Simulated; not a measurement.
**Other spins and charges of HO$_{2}$, doublet at one geometry**

Geometry (PBE0/def2-TZVP stationary point for this spin, not checked as a minimum):

```xyz
3

O     0.0000   -0.1015    0.6187
O     0.0000    0.0512   -0.6811
H     0.0000    0.7992    0.9917
```

Basis cc-pVDZ. Only valence electrons are correlated (noble-gas cores frozen). R marks a restricted (for open shells ROHF) determinant, U an unrestricted one. Active spaces: valence = (13e, 9o) chosen from the atoms' valence shells.

Gaps are energies of the second state less the first, at fixed atoms, for a selection of the levels run; each method lands on the state that its own search finds for that charge and spin.

Unrestricted rows (U, and Kohn–Sham where it breaks symmetry) aren't spin-pure: their determinants' ⟨S²⟩ exceeds S(S+1) by up to 0.99, so they mix in states of higher spin. HF rows: RHF is the determinant under the cluster runs, UHF is the lowest solution found. Coupled cluster chose its determinant by a search with trial CCSD, here up to 0.28 eV above the lowest Hartree–Fock solution of its kind, and MP2 stands on that determinant too. For open shells CISD is restricted-active-space CI with the open shells as a complete middle space. A value is left out where its run failed or describes another state than the reference as far as symmetry and spin tell, or, spin-broken singlets apart, can't be checked.

Removing an electron, to the singlet: 11.206 eV at RCCSDTQ.

Large singles or doubles amplitudes warn of static correlation in the HO2⁺ singlet.

| level | gap (eV) | error (meV) | ⟨S²⟩ where 0.1 over S(S+1) (first / second) |
| --- | --- | --- | --- |
| RHF | 12.576 | 1370 | – / – |
| RMP2 | 11.201 | -5 | – / – |
| CISD | 11.762 | 556 | – / – |
| RCCSD | 11.533 | 327 | – / – |
| RCCSD(T) | 11.229 | 23 | – / – |
| BCCD(T)* | 11.263 | 57 | – / – |
| RCCSDT | 11.257 | 51 | – / – |
| RCCSDT(Q) | 11.193 | -13 | – / – |
| CASSCF (valence space) | 9.895 | -1311 | – / – |
| NEVPT2 (valence space) | 11.089 | -117 | – / – |
| MRCISD (valence space) | 11.041 | -165 | – / – |
| MRCISD+Q (valence space) | 11.175 | -31 | – / – |
| PBE | 11.267 | 61 | – / 0.80 |
| r2SCAN | 11.582 | 376 | – / 0.84 |
| PBE0 | 11.685 | 479 | – / 0.84 |
| B3LYP | 11.685 | 479 | – / 0.82 |
| wB97M-V | 11.703 | 497 | – / 0.72 |
| B2PLYP | 11.656 | 450 | – / 0.99 |
| RPA-PBE | 11.134 | -72 | – / 0.80 |

An asterisk marks runs whose energy the program itself flagged as in doubt.

Quartet less doublet: 6.490 eV at RCCSDTQ.

Large singles or doubles amplitudes warn of static correlation in the HO2 quartet.

```csv
level,gap (eV),error (meV)
UHF,6.329,-161
RMP2,6.937,447
UMP2,6.849,359
RCCSD,6.625,135
UCCSD,6.558,68
RCCSD(T),6.542,52
UCCSD(T),6.544,54
BCCD(T),6.514,24
RCCSDT,6.513,23
UCCSDT,6.498,8
RCCSDT(Q),6.485,-5
UCCSDT(Q),6.480,-10
CASSCF (valence space),6.746,256
NEVPT2 (valence space),6.755,265
MRCISD (valence space),6.688,198
MRCISD+Q (valence space),6.658,168
PBE,6.066,-424
r2SCAN,6.085,-405
PBE0,6.353,-137
B3LYP,6.287,-203
wB97M-V,6.509,19
B2PLYP,6.432,-58
RPA-PBE,6.255,-235
```

Removing an electron, to the triplet: 10.879 eV at RCCSDTQ.

| level | gap (eV) | error (meV) |
| --- | --- | --- |
| UHF | 10.630 | -249 |
| RMP2 | 11.101 | 222 |
| UMP2 | 11.088 | 209 |
| UCCSD | 10.962 | 83 |
| BCCD(T) | 10.901 | 22 |
| RCCSDT(Q) | 10.879 | 0 |
| CASSCF (valence space) | 9.940 | -939 |
| PBE | 11.063 | 184 |
| PBE0 | 11.310 | 431 |
| wB97M-V | 11.305 | 426 |

In so small a basis the reference is far from its limit while semilocal and hybrid functionals are nearer theirs (RPA and double hybrids share part of the reference's basis error), so the functionals' errors here hold much of the reference's basis and frozen-core error, which can add to them or hide them.

Full CI isn't at hand for all of this; RCCSDTQ serves as the reference, and is uncertain by the last step of the cluster series or more. The frozen core follows each run's orbitals, which can shift R against U totals by a few meV.

Time and hardware: 76 timed runs behind this (inputs of 3 atoms) took 0.15 s to 1.9 min of wall time each (median 1.7 s), on 1 to 2 threads of AMD EPYC 7R13, plus one NVIDIA H100 GPU for 6 of the runs. For example: PBE0/cc-pVDZ (5 runs), 0.28 to 2.2 s each on one thread; B3LYP/cc-pVDZ (4 runs), 0.43 to 1.4 s each on one thread; r2SCAN/cc-pVDZ (4 runs), 0.88 to 5.5 s each on one thread; BCCD(T)/cc-pVDZ (4 runs), 0.94 to 3.2 s each on one thread; wB97M-V/cc-pVDZ (4 runs), 1.6 to 4.1 s each on one thread; CCSDTQ/cc-pVDZ (6 runs), 13 s to 1.9 min each on one NVIDIA H100 GPU, with 2 threads. Launch command of the longest: `dft run in.yaml --threads 2 --pin off --events-out ev --progress --plain --max-ram 16896MiB --backend cuda --devices 0, --max-vram 18GiB`. This isn't a like-for-like benchmark. The hosts and some GPUs were shared with other jobs. The program was a development build.
